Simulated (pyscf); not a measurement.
Routes from HO–SiH₃ (SMILES O[SiH3]) + H₂O (SMILES O)

Candidate steps break at most two bonds and form at most two. Each was searched with GFN2-xTB (tblite) first. Structures and frequencies: ωB97X-D3(BJ)/def2-SVP in PySCF. Correlated levels are frozen-core, on RHF or UHF. ΔMP2 is the change of the MP2 total energy from the triple- to the quadruple-zeta basis. Energies: CCSD(T)/def2-TZVPP + ΔMP2(QZVPP), kcal/mol, from the separated reactants, singlet surface; ΔG‡ with ideal gas, 1 atm, RRHO with modes under 100 cm⁻¹ raised to 100, one conformer, R ln 2 for chiral ones without a mode under 150 cm⁻¹.

```
products                                                            type   ΔE‡   ΔE  ΔG‡ 298 K  ΔG‡ 900 K  ν‡ (cm⁻¹)
-------------  ---------------------------------------------------------  ----  ---  ---------  ---------  ---------
H₂O + HO–SiH₃  four-centre exchange (O–Si, H–O broken, H–O, O–Si formed)  28.1  0.0       38.1       59.9       856i
HO–SiH₃ + H₂O    four-centre exchange (H–O, H–O broken, H–O, H–O formed)  39.8  0.0       47.9       68.2      1867i
```

Row 1: On the reactant side the descent ends in a complex, 4.6 kcal/mol under the separated species and 29.6 kcal/mol under the saddle at ωB97X-D3(BJ)/def2-TZVP. On the product side the descent ends in a complex (not fully relaxed), 4.6 kcal/mol under the separated species and 29.6 kcal/mol under the saddle at ωB97X-D3(BJ)/def2-TZVP. Row 2: On the reactant side the descent ends in a complex (not fully relaxed), 7.0 kcal/mol under the separated species and 44.6 kcal/mol under the saddle at ωB97X-D3(BJ)/def2-TZVP. On the product side the descent ends in a complex (not fully relaxed), 7.0 kcal/mol under the separated species and 44.6 kcal/mol under the saddle at ωB97X-D3(BJ)/def2-TZVP. 

The list is not complete: H₂ loss to HO–SiH₂–OH + H₂, which was also searched, is left out, as are plain bond fissions and candidates not yet searched. One of these may be faster. Each barrier is that of the saddle found; lower ones may exist. The CCSD(T) − MP2 part came from the unnamed code, without density fitting, on the same reference.
